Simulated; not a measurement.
HgI2 (P4₂/nmc, No. 137) was calculated with PBE-D3(BJ) (PAW).

Q: Give the computed interlayer binding energy, layer repeat distance and gap between the layers.

A: 
interlayer binding energy: 14.5 meV/Å²
layer repeat distance: 6.178 Å
gap between the layers: 2.618 Å

Note: the relaxation could not lower the start's symmetry, so the cell can be a saddle point above a distorted one.

Spin–orbit coupling is not included; it can shift volumes and moduli of such heavy elements.

Static lattice: no zero-point or thermal effects.

Cost on a shared machine: very roughly 8 core-minutes.

The program is a first-principles code.
